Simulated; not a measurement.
# SiH2SO (SMILES O[Si]S): BCCD(T)/STO-3G

What is the vertical electron affinity of SiH2SO at BCCD(T)/STO-3G? 

The calculation is run with an electronic-structure code.

75 further runs of the same task are left out: 3 that didn't finish, 72 set aside as unsound or not needed.

### Step 1. Starting point

SiH2SO: 5 atoms, total charge 0, spin state singlet. As SMILES, `O[Si]S`. The shape is that of a PBE0-D4/def2-TZVP optimisation. This is one conformer, not always the lowest.

Bond lengths: O1–Si2 1.646 Å, Si2–S3 2.176 Å, O1–H4 0.960 Å, S3–H5 1.346 Å. Angles: O1–Si2–S3 104.3°, Si2–O1–H4 123.1°, Si2–S3–H5 99.8°.

### Step 2. The energy at BCCD(T)/STO-3G

The input, in.yaml:

```yaml
crystal:
  periodic: [false, false, false]
  atoms:
    - {symbol: O, position_ang: [-1.194700, -0.658900, -0.325800]}
    - {symbol: Si, position_ang: [-0.956800, 0.951300, -0.079500]}
    - {symbol: S, position_ang: [1.167700, 1.118600, 0.360300]}
    - {symbol: H, position_ang: [-0.489400, -1.308100, -0.267200]}
    - {symbol: H, position_ang: [1.523000, -0.176500, 0.270700]}
basis:
  gaussian:
    orbitals: STO-3G
accuracy: high
correlation:
  method: bccd_t
  frozen_orbitals: {H: 0, O: 1, S: 5, Si: 5}
scf:
  omitted_lower_state_checks: [cluster_reference, increment]
```

Started as:

```
dft run in.yaml --threads 1 --pin off --max-ram 2610MiB --events-out events.jsonl --progress --plain --runs-dir runs
```

The program printed, cut to the lines that bear on the results:

```text
Warning: RAYON_NUM_THREADS=1 ignored (pool sized by the plan → 1); use --threads N
Functional definition: HF
  name "HF"
[...]
459 factors; integrals over basis functions are off by at most 3.2e-8 eV
[...]
mean field -20511.22784832 eV, -753.7737204162 hartree, gradient 5.3e-8 eV, S^2 0.000000; 0 other end points of the search recorded, 0 dependent functions left out
11 core orbitals not correlated: weight in the atoms' cores, before any rotation towards them, 1.000 or more for the frozen orbitals, at most 0.000 for the correlated occupied ones
reference -20511.22784832 eV, -753.7737204162 hartree; 9, 9 occupied and 5, 5 virtual orbitals, 459 factors
second order -2.59418213 eV of doubles, -0.00000000 eV of singles
cycle   1  -2.94671285 eV  change   -3.5e-1 eV  update   1.0e-1
[...]
cycle  22  -3.24454535 eV  change   8.0e-10 eV  update   1.1e-9
perturbative correction -0.18820735 eV, -0.0069164927 hartree
Total energy: -20514.66060102 eV, -753.8998717512 hartree
Checks for a lower state left out: cluster_reference, increment
```

Wall time 0.22 s (1 thread of Arm Neoverse V2, shared host).

### Step 3. The doublet anion

The input, run.yaml:

```yaml
crystal:
  periodic: [false, false, false]
  atoms:
    - symbol: O
      position_ang: [-1.194700, -0.658900, -0.325800]
    - symbol: Si
      position_ang: [-0.956800, 0.951300, -0.079500]
    - symbol: S
      position_ang: [1.167700, 1.118600, 0.360300]
    - symbol: H
      position_ang: [-0.489400, -1.308100, -0.267200]
    - symbol: H
      position_ang: [1.523000, -0.176500, 0.270700]
basis:
  gaussian: {orbitals: STO-3G}
magnetization: {spin_polarized: true, initial_magnetization: 1}
total_charge: -1
accuracy: high
correlation: {method: bccd_t, frozen_orbitals: {H: 0, O: 1, S: 5, Si: 5}}
scf: {omitted_lower_state_checks: [cluster_reference, increment]}
```

Started as:

```
dft run run.yaml --threads 1 --pin off --max-ram 2610MiB --events-out events.jsonl --progress --plain --runs-dir runs
```

The program printed, cut to the lines that bear on the results:

```text
Warning: RAYON_NUM_THREADS=1 ignored (pool sized by the plan → 1); use --threads N
[... 2 set-up lines as earlier in the session ...]
[...]
460 factors; integrals over basis functions are off by at most 3.2e-8 eV
[...]
mean field -20505.34728923 eV, -753.5576138556 hartree, gradient 8.5e-8 eV, S^2 0.754042; 0 other end points of the search recorded, 0 dependent functions left out
11 core orbitals not correlated: weight in the atoms' cores, before any rotation towards them, 1.000 or more for the frozen orbitals, at most 0.000 for the correlated occupied ones
reference -20505.34728923 eV, -753.5576138556 hartree; 10, 9 occupied and 4, 5 virtual orbitals, 460 factors
second order -1.82710050 eV of doubles, -0.00000000 eV of singles
cycle   1  -2.22326937 eV  change   -4.0e-1 eV  update   5.9e-2
[...]
cycle  21  -2.42713436 eV  change  -4.3e-10 eV  update  9.5e-10
perturbative correction -0.04718411 eV, -0.0017339841 hartree
Total energy: -20507.82160770 eV, -753.6485433821 hartree
Checks for a lower state left out: cluster_reference, increment
```

Wall time 0.36 s (1 thread of Arm Neoverse V2, shared host).

### Step 4. Outcome

Level: BCCD(T)/STO-3G, 11 core orbitals frozen.

| quantity | value |
| --- | --- |
| singlet SiH2SO: total energy | -753.89987 Eh |
| singlet SiH2SO: correlation energy (11 core orbitals frozen) | -126.2 mEh |
| singlet SiH2SO: (T) correction | -6.92 mEh |
| doublet anion: total energy | -753.64854 Eh |
| doublet anion: correlation energy (11 core orbitals frozen) | -90.9 mEh |
| doublet anion: (T) correction | -1.73 mEh |
| doublet anion: ⟨S²⟩ of the reference determinant | 0.754 |
| vertical electron affinity (to the doublet anion) | -6.839 eV |

In words: The anion lies 6.84 eV (158 kcal/mol) above the neutral: the electron isn't bound at this level, and such a value depends on the basis. Without diffuse functions anions come out too high. In a minimal basis such a difference can be off by several eV, whatever the method. The triples (singlet SiH2SO) make up 5.5 % of the correlation energy. The triples (doublet anion) make up 1.9 % of the correlation energy.
